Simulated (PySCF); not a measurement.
# One shape, several levels: Si3H7 (SMILES [SiH2][SiH2][SiH3])

Wanted: a comparison of 6 runs (UBLYP/STO-3G, UBLYP/3-21G, UBLYP/6-31G, UBLYP/6-31G*, UBLYP/6-31G**, UBLYP/6-311G**) of Si3H7. The job is set up through a Python script.

The results are computed with PySCF 2.14.0.

### 1 The molecule

The species is Si3H7 (10 atoms), meant as a doublet with charge 0. As SMILES, `[SiH2][SiH2][SiH3]`. The shape is that of a PBE0-D4/def2-TZVP optimisation. This is one conformer, not always the lowest.

Bond lengths: Si1–Si2 2.323 Å, Si2–Si3 2.338 Å, Si1–H4 1.489 Å, Si1–H5 1.489 Å, Si2–H6 1.489 Å, Si2–H7 1.493 Å, Si3–H8 1.488 Å, Si3–H9 1.487 Å, Si3–H10 1.488 Å. Some angles: Si1–Si2–Si3 108.9°, Si1–Si2–H6 108.4°, Si1–Si2–H7 112.1°, Si3–Si2–H6 109.9°, Si3–Si2–H7 109.6°, Si2–Si1–H4 113.9°, Si2–Si1–H5 115.7°, Si2–Si3–H8 109.7°, Si2–Si3–H9 109.8°, Si2–Si3–H10 111.0°.

### 2 The response to a field at UBLYP/STO-3G (run 1)

input.py

```python
import numpy
from pyscf import gto, dft
from pyscf.prop.polarizability import uks

mol = gto.M(
    atom='''
Si  -1.914100   0.637600  -0.650400
Si   0.391800   0.734600  -0.386600
Si   1.064800  -0.991500   1.040200
H   -2.414000  -0.693000  -1.092500
H   -2.513200   1.711700  -1.489400
H    0.742300   2.052500   0.211800
H    1.110800   0.616000  -1.689200
H    0.654400  -2.303100   0.470600
H    0.418800  -0.826600   2.369500
H    2.541700  -0.989400   1.218900
''',
    max_memory=1860,
    verbose=4,
    basis='sto-3g',
    spin=1,
)

calc0 = dft.UKS(mol, xc='blyp')
calc0.conv_tol = 1e-10
calc0.grids.level = 4
calc0.kernel()
if not calc0.converged:
    calc0 = calc0.newton().run(calc0.mo_coeff, calc0.mo_occ)

e_final = calc0.e_tot
print('E(%s) = %.9f' % ('BLYP', e_final))
pol = uks.Polarizability(calc0)
alpha = pol.polarizability()
print('isotropic polarizability %.4f bohr^3' % (numpy.trace(alpha) / 3))
alpha_w = pol.polarizability_with_freq(freq=0.0774)
```

Command:

```bash
OMP_NUM_THREADS=1 python input.py
```

Log:

```text
PySCF version 2.14.0

[... 61 lines left out ...]
WARN: HOMO -0.140444965886835 >= LUMO -0.14044496588683
[... 42 lines left out ...]
converged SCF energy = -862.428313842715  <S^2> = 0.75098774  2S+1 = 2.0009875
[... 3 lines left out ...]
isotropic polarizability 38.2912 bohr^3
```

Run time: 51 s. Hardware: 1 thread of Arm Neoverse V1, shared host; peak memory 0.44 GiB.

### 3 The polarisability at UBLYP/3-21G (run 2)

job.py

```python
import numpy
from pyscf import gto, dft
from pyscf.prop.polarizability import uks

mol = gto.M(
    atom=[
    ('Si', (-1.914100, 0.637600, -0.650400)),
    ('Si', (0.391800, 0.734600, -0.386600)),
    ('Si', (1.064800, -0.991500, 1.040200)),
    ('H', (-2.414000, -0.693000, -1.092500)),
    ('H', (-2.513200, 1.711700, -1.489400)),
    ('H', (0.742300, 2.052500, 0.211800)),
    ('H', (1.110800, 0.616000, -1.689200)),
    ('H', (0.654400, -2.303100, 0.470600)),
    ('H', (0.418800, -0.826600, 2.369500)),
    ('H', (2.541700, -0.989400, 1.218900)),
],
    max_memory=1860,
    charge=0,
    verbose=3,
    basis='3-21g',
    spin=1,
)

calc0 = dft.UKS(mol, xc='blyp')
calc0.conv_tol = 1e-10
calc0.grids.level = 4
calc0.kernel()
if not calc0.converged:
    calc0 = calc0.newton().run(calc0.mo_coeff, calc0.mo_occ)

etot = calc0.e_tot
print(f'total energy: {etot:.8f} hartree')
pol = uks.Polarizability(calc0)
alpha = pol.polarizability()
print('isotropic polarizability %.4f bohr^3' % (numpy.trace(alpha) / 3))
alpha_w = pol.polarizability_with_freq(freq=0.0774)
```

Command:

```bash
OMP_NUM_THREADS=1 python job.py
```

Log:

```text
WARN: HOMO -0.175001554078701 >= LUMO -0.175001554078699

converged SCF energy = -867.94500730581  <S^2> = 0.75152248  2S+1 = 2.0015219
total energy: -867.94500731 hartree
isotropic polarizability 76.0033 bohr^3
```

Run time: 82 s. Hardware: 1 thread of Arm Neoverse V1, shared host; peak memory 0.48 GiB.

Runs 3 to 5 aren't shown in full; the table further down has their settings and results.

### 4 The response to a field at UBLYP/6-311G(d,p) (run 6)

run.py

```python
import numpy
from pyscf import gto, dft
from pyscf.prop.polarizability import uks

mol = gto.M(
    atom='''
Si  -1.914100   0.637600  -0.650400
Si   0.391800   0.734600  -0.386600
Si   1.064800  -0.991500   1.040200
H   -2.414000  -0.693000  -1.092500
H   -2.513200   1.711700  -1.489400
H    0.742300   2.052500   0.211800
H    1.110800   0.616000  -1.689200
H    0.654400  -2.303100   0.470600
H    0.418800  -0.826600   2.369500
H    2.541700  -0.989400   1.218900
''',
    charge=0,
    max_memory=1860,
    basis='6-311g**',
    spin=1,
    verbose=3,
)

calc0 = dft.UKS(mol, xc='blyp')
calc0.conv_tol = 1e-10
calc0.grids.level = 4
calc0.kernel()
if not calc0.converged:
    calc0 = calc0.newton().run(calc0.mo_coeff, calc0.mo_occ)

e_final = calc0.e_tot
print('E = %.10f Eh' % e_final)
pol = uks.Polarizability(calc0)
alpha = pol.polarizability()
print('isotropic polarizability %.4f bohr^3' % (numpy.trace(alpha) / 3))
alpha_w = pol.polarizability_with_freq(freq=0.0774)
```

Command:

```bash
OMP_NUM_THREADS=1 python run.py
```

Log:

```text
WARN: HOMO -0.17076585338835 >= LUMO -0.170765853388348

converged SCF energy = -872.620975262512  <S^2> = 0.75202007  2S+1 = 2.002019
E = -872.6209752625 Eh
isotropic polarizability 88.6329 bohr^3
```

Run time: 7.2 min. Hardware: 1 thread of Arm Neoverse V1, shared host; peak memory 0.88 GiB.

### 5 Overview of the runs

```tsv
run	level	energy (Eh)	dipole moment (D)	HOMO energy (eV)	LUMO energy (eV)	wall time
1	UBLYP/STO-3G	-862.428314	0.23	-1.44	0.47	51 s
2	UBLYP/3-21G	-867.945007	0.19	-4.87	-3.51	82 s
3	UBLYP/6-31G	-872.465195	0.25	-4.83	-3.48	74 s
4	UBLYP/6-31G* (spherical functions)	-872.528476	0.20	-4.82	-3.43	2.1 min
5	UBLYP/6-31G** (spherical functions)	-872.535950	0.20	-4.81	-3.43	4 min
6	UBLYP/6-311G**	-872.620975	0.16	-4.94	-3.59	7.2 min
```

### 6 Outcome

```
                                   quantity          value
                        run 6: total energy  -872.62098 Eh
                       run 6: dipole moment         0.16 D
  run 6: HOMO energy (highest over α and β)       -4.94 eV
   run 6: LUMO energy (lowest over α and β)       -3.59 eV
                                run 6: ⟨S²⟩          0.752
          run 6: mean static polarisability     88.6 bohr³
run 6: mean polarisability at ω = 0.0774 Eh     93.7 bohr³
```

The dipole moment (its size) runs from 0.16 D (UBLYP/6-311G**) to 0.25 D (UBLYP/6-31G). In run 1 the basis is minimal, so the values are rough. All runs together took 17 min, the longest 7.2 min.
